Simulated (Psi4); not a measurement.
# NO+ (nitrosonium) at M06-2X/aug-cc-pVTZ, part 2 of 2

Psi4 1.11. Earlier steps stand in the parts before.

### Step 3. The distorted shape

run.py reads:

```python
import psi4

psi4.set_memory('1600 MB')
psi4.set_num_threads(1)
psi4.core.set_output_file('output.dat', False)

geom = psi4.geometry("""
1 1
N
O 1 1.2227
symmetry c1
no_reorient
no_com
""")

options = {'basis': 'aug-cc-pVTZ', 'puream': True, 'e_convergence': 1e-09, 'd_convergence': 1e-08, 'scf_type': 'pk', 'dft_radial_points': 99, 'dft_spherical_points': 590}
psi4.set_options(options)

e, wfn = psi4.gradient("m06-2x", return_wfn=True)
psi4.oeprop(wfn, "MAYER_INDICES", "LOWDIN_CHARGES", "WIBERG_LOWDIN_INDICES")
print('gradient / Eh bohr^-1')
print(e.np.round(6))
print(f'energy = {wfn.energy():.10f} Eh')
```

On the command line:

```sh
$ python run.py
```

output.dat:

```text
gradient() will perform analytic gradient computation.

   => Loading Basis Set <=

    Name: AUG-CC-PVTZ
    Role: ORBITAL
    Keyword: BASIS

         ---------------------------------------------------------
                                   SCF
                              RKS Reference
                        1 Threads,   1525 MiB Core
         ---------------------------------------------------------

  ==> Geometry <==

    Molecular point group: c1
    Full point group: C_inf_v

    Geometry (in Angstrom), charge = 1, multiplicity = 1:

       Center              X                  Y                   Z               Mass
    ------------   -----------------  -----------------  -----------------  -----------------
         N            0.000000000000     0.000000000000    -0.651943113603    14.003074004430
         O            0.000000000000     0.000000000000     0.570756886397    15.994914619570

  Running in c1 symmetry.

  Rotational constants: A = ************  B =      1.51023  C =      1.51023 [cm^-1]
  Rotational constants: A = ************  B =  45275.59859  C =  45275.59859 [MHz]
  Nuclear repulsion =   24.236463398642353

  Charge       = 1
  Multiplicity = 1
  Electrons    = 14
  Nalpha       = 7
  Nbeta        = 7

  ==> Algorithm <==

  SCF Algorithm Type is PK.
  DIIS enabled.
  MOM disabled.
  Fractional occupation disabled.
  Guess Type is SAD.
  Energy threshold   = 1.00e-09
  Density threshold  = 1.00e-08
  Integral threshold = 1.00e-12

  ==> Primary Basis <==

  Basis Set: AUG-CC-PVTZ
    Blend: AUG-CC-PVTZ
    Number of shells: 28
    Number of basis functions: 92
    Number of Cartesian functions: 110
    Spherical Harmonics?: true
    Max angular momentum: 3

  ==> DFT Potential <==

   => LibXC <=

    Version 7.1.2

   => Composite Functional: M06-2X <=

    Deriv               =              1
    GGA                 =           TRUE
    Meta                =           TRUE

    Exchange Hybrid     =           TRUE
    MP2 Hybrid          =          FALSE

   => Exchange Functionals <=

    1.0000   XC_HYB_MGGA_X_M06_2X

   => Exact (HF) Exchange <=

    0.5400               HF

   => Correlation Functionals <=

    1.0000   XC_MGGA_C_M06_2X

   => LibXC Density Thresholds  <==

    XC_MGGA_C_M06_2X:  1.00E-12
    XC_HYB_MGGA_X_M06_2X:  1.00E-15

   => Molecular Quadrature <=

    Radial Scheme          =       TREUTLER
    Pruning Scheme         =           NONE
    Nuclear Scheme         =       TREUTLER

    Blocking Scheme        =         OCTREE
    BS radius alpha        =              1
    Pruning alpha          =              1
    Radial Points          =             99
    Spherical Points       =            590
    Total Points           =         115284
    Total Blocks           =            934
    Max Points             =            255
    Max Functions          =             92
    Weights Tolerance      =       1.00E-15

  ==> Integral Setup <==

  Using in-core PK algorithm.
   Calculation information:
      Number of atoms:                   2
      Number of AO shells:              28
      Number of primitives:             60
      Number of atomic orbitals:       110
      Number of basis functions:        92

      Integral cutoff                 1.00e-12
      Number of threads:                 1

  Performing in-core PK
  Using 18305562 doubles for integral storage.
  We computed 82621 shell quartets total.
  Whereas there are 82621 unique shell quartets.

  ==> DiskJK: Disk-Based J/K Matrices <==

    J tasked:                  Yes
    K tasked:                  Yes
    wK tasked:                  No
    Memory [MiB]:              546
    Schwarz Cutoff:          1E-12

  Cached 50.0% of DFT collocation blocks in 0.358 [GiB].

  Minimum eigenvalue in the overlap matrix is 3.3925598783E-04.
  Reciprocal condition number of the overlap matrix is 6.9845287889E-05.
    Using symmetric orthogonalization.

  ==> Pre-Iterations <==

  SCF Guess: Superposition of Atomic Densities via on-the-fly atomic UHF (no occupation information).

   -------------------------
    Irrep   Nso     Nmo
   -------------------------
     A         92      92
   -------------------------
    Total      92      92
   -------------------------

  ==> Iterations <==

                        Total Energy        Delta E     RMS |[F,P]|

   @RKS iter SAD:  -129.21270168774842   -1.29213e+02   0.00000e+00
   @RKS iter   1:  -129.43001428921670   -2.17313e-01   3.43442e-03 ADIIS/DIIS
   @RKS iter   2:  -129.39349423751992    3.65201e-02   5.50414e-03 ADIIS/DIIS
   @RKS iter   3:  -129.46534962652353   -7.18554e-02   2.25106e-03 ADIIS/DIIS
   @RKS iter   4:  -129.47865413257477   -1.33045e-02   9.18143e-05 DIIS
   @RKS iter   5:  -129.47867756549704   -2.34329e-05   1.38529e-05 DIIS
   @RKS iter   6:  -129.47867815992359   -5.94427e-07   2.25768e-06 DIIS
   @RKS iter   7:  -129.47867817601556   -1.60920e-08   2.25163e-07 DIIS
   @RKS iter   8:  -129.47867817621940   -2.03841e-10   1.62052e-08 DIIS
   @RKS iter   9:  -129.47867817622102   -1.62004e-12   1.11595e-08 DIIS
   @RKS iter  10:  -129.47867817622125   -2.27374e-13   8.64925e-10 DIIS
  Energy and wave function converged.

  ==> Post-Iterations <==

   Electrons on quadrature grid:
      Ntotal   =   13.9999999921 ; deviation = -7.909e-09

    Orbital Energies [Eh]
    ---------------------

    Doubly Occupied:

       1A    -20.267058     2A    -15.437069     3A     -1.763511
       4A     -1.218401     5A     -0.984445     6A     -0.979856
       7A     -0.979856

    Virtual:

       8A     -0.485762     9A     -0.485762    10A     -0.169164
      11A     -0.135752    12A     -0.120264    13A     -0.120264
      14A     -0.060420    15A     -0.038049    16A     -0.038049
      17A     -0.030094    18A      0.075397    19A      0.075397
      20A      0.075425    21A      0.217049    22A      0.217049
      23A      0.227111    24A      0.299712    25A      0.299712
      26A      0.327805    27A      0.358863    28A      0.358864
      29A      0.392346    30A      0.426882    31A      0.426882
      32A      0.610553    33A      0.697727    34A      0.697727
      35A      0.899352    36A      0.924114    37A      0.924114
      38A      0.975684    39A      0.975684    40A      1.066911
      41A      1.066911    42A      1.158349    43A      1.161344
      44A      1.161344    45A      1.398239    46A      1.398239
      47A      1.439325    48A      1.604211    49A      1.604211
      50A      1.606125    51A      1.606126    52A      1.830418
      53A      1.917903    54A      1.917903    55A      2.011830
      56A      2.065348    57A      2.065348    58A      2.066156
      59A      2.066156    60A      2.645347    61A      2.969982
      62A      2.969982    63A      3.224991    64A      3.642510
      65A      3.642510    66A      4.024702    67A      4.024702
      68A      4.033570    69A      4.033573    70A      4.158959
      71A      4.212490    72A      4.212490    73A      4.218211
      74A      4.218211    75A      4.482438    76A      4.560690
      77A      4.722937    78A      4.722937    79A      5.577893
      80A      5.577893    81A      5.821545    82A      5.821545
      83A      6.059857    84A      6.059880    85A      6.243835
      86A      6.243835    87A      6.398507    88A      6.474254
      89A      6.474254    90A      6.641397    91A     11.158091
      92A     12.806033

    Final Occupation by Irrep:
              A
    DOCC [     7 ]
    NA   [     7 ]
    NB   [     7 ]

  @RKS Final Energy:  -129.47867817622125

   => Energetics <=

    Nuclear Repulsion Energy =             24.2364633986423534
    One-Electron Energy =                -218.2701949837581310
    Two-Electron Energy =                  71.6716350330487302
    DFT Exchange-Correlation Energy =      -7.1165816241541986
    Empirical Dispersion Energy =           0.0000000000000000
    VV10 Nonlocal Energy =                  0.0000000000000000
    Total Energy =                       -129.4786781762212513

Computation Completed

Properties will be evaluated at   0.000000,   0.000000,   0.000000 [a0]

Properties computed using the SCF density matrix

 Multipole Moments:

 ------------------------------------------------------------------------------------
     Multipole            Electronic (a.u.)      Nuclear  (a.u.)        Total (a.u.)
 ------------------------------------------------------------------------------------

 L = 1.  Multiply by 2.5417464519 to convert [e a0] to [Debye]
 Dipole X            :          0.0000000            0.0000000            0.0000000
 Dipole Y            :          0.0000000            0.0000000            0.0000000
 Dipole Z            :         -0.3344436            0.0046361           -0.3298076
 Magnitude           :                                                    0.3298076

 ------------------------------------------------------------------------------------

	total time  =          6 seconds =       0.10 minutes

         ------------------------------------------------------------
                                   SCF GRAD
         ------------------------------------------------------------

  ==> Geometry <==

    Molecular point group: c1
    Full point group: C_inf_v

    Geometry (in Angstrom), charge = 1, multiplicity = 1:

       Center              X                  Y                   Z               Mass
    ------------   -----------------  -----------------  -----------------  -----------------
         N            0.000000000000     0.000000000000    -0.651943113603    14.003074004430
         O            0.000000000000     0.000000000000     0.570756886397    15.994914619570

  Nuclear repulsion =   24.236463398642353

  ==> Basis Set <==

  Basis Set: AUG-CC-PVTZ
    Blend: AUG-CC-PVTZ
    Number of shells: 28
    Number of basis functions: 92
    Number of Cartesian functions: 110
    Spherical Harmonics?: true
    Max angular momentum: 3

  ==> DirectJKGrad: Integral-Direct SCF Gradients <==

    Gradient:                    1
    J tasked:                  Yes
    K tasked:                  Yes
    wK tasked:                  No
    Integrals threads:           1
    Schwarz Cutoff:          1E-12

  ==> DFT Potential <==

   => LibXC <=

    Version 7.1.2

   => Composite Functional: M06-2X <=

    Deriv               =              1
    GGA                 =           TRUE
    Meta                =           TRUE

    Exchange Hybrid     =           TRUE
    MP2 Hybrid          =          FALSE

   => Exchange Functionals <=

    1.0000   XC_HYB_MGGA_X_M06_2X

   => Exact (HF) Exchange <=

    0.5400               HF

   => Correlation Functionals <=

    1.0000   XC_MGGA_C_M06_2X

   => LibXC Density Thresholds  <==

    XC_MGGA_C_M06_2X:  1.00E-12
    XC_HYB_MGGA_X_M06_2X:  1.00E-15

   => Molecular Quadrature <=

    Radial Scheme          =       TREUTLER
    Pruning Scheme         =           NONE
    Nuclear Scheme         =       TREUTLER

    Blocking Scheme        =         OCTREE
    BS radius alpha        =              1
    Pruning alpha          =              1
    Radial Points          =             99
    Spherical Points       =            590
    Total Points           =         115284
    Total Blocks           =            934
    Max Points             =            255
    Max Functions          =             92
    Weights Tolerance      =       1.00E-15

  -Total Gradient:
     Atom            X                  Y                   Z
    ------   -----------------  -----------------  -----------------
       1       -0.000000000000    -0.000000000000    -0.331750473332
       2       -0.000000000000     0.000000000000     0.331749815239

	total time  =          4 seconds =       0.07 minutes

Properties will be evaluated at   0.000000,   0.000000,   0.000000 [a0]
OEProp: No title given, name of density matrix used for the following properties is 'SCF density'
  Lowdin Charges: (a.u.)
   Center  Symbol    Alpha    Beta     Spin     Total
       1     N     3.24931  3.24931  0.00000  0.50137
       2     O     3.75069  3.75069  0.00000  0.49863

  Total alpha =  7.00000, Total beta =  7.00000, Total charge =  1.00000

  Mayer Bond Indices:

  Irrep: 1 Size: 2 x 2

                 1                   2

    1     0.00000000000000     2.46618417235744
    2     2.46618417235744     0.00000000000000

  Atomic Valences:

 #  #
 Irrep: 1
      1:    2.466184172357442
      2:    2.466184172357442

  Wiberg Bond Indices using Orthogonal Lowdin Orbitals:

  Irrep: 1 Size: 2 x 2

                 1                   2

    1     0.00000000000000     4.08863407846446
    2     4.08863407846446     0.00000000000000

  Atomic Valences:

 #  #
 Irrep: 1
      1:    4.088634078464457
      2:    4.088634078464457
```

The script printed:

```text
gradient / Eh bohr^-1
[[-0.      -0.      -0.33175]
 [-0.       0.       0.33175]]
energy = -129.4786781762 Eh
```

It took 11 s on 1 thread of Intel Xeon 6975P-C (Granite Rapids), shared host; peak memory 0.73 GiB.

### Step 4. Summary of results

This closing draws on all 2 parts.

Level: M06-2X/aug-cc-pVTZ.

| quantity | value |
| --- | --- |
| first shape: total energy | -129.54509 Eh |
| first shape: HOMO energy | -27.27 eV |
| first shape: LUMO energy | -11.43 eV |
| first shape: HOMO–LUMO gap | 15.84 eV |
| first shape: largest force on an atom | 2.317 eV/Å |
| distorted shape: total energy | -129.47868 Eh |
| distorted shape: HOMO energy | -26.66 eV |
| distorted shape: LUMO energy | -13.22 eV |
| distorted shape: HOMO–LUMO gap | 13.45 eV |
| distorted shape: largest force on an atom | 17.059 eV/Å |
| energy change with the N1–O2 bond stretched from 1.063 to 1.223 Å | 1.807 eV |

In words: With the N1–O2 bond stretched from 1.063 to 1.223 Å the energy rises by 1.81 eV (42 kcal/mol). The first shape isn't relaxed at this level, so the change isn't measured from a minimum. The largest force (first shape) is 2.32 eV/Å: the shape isn't a stationary point for this species at this level.
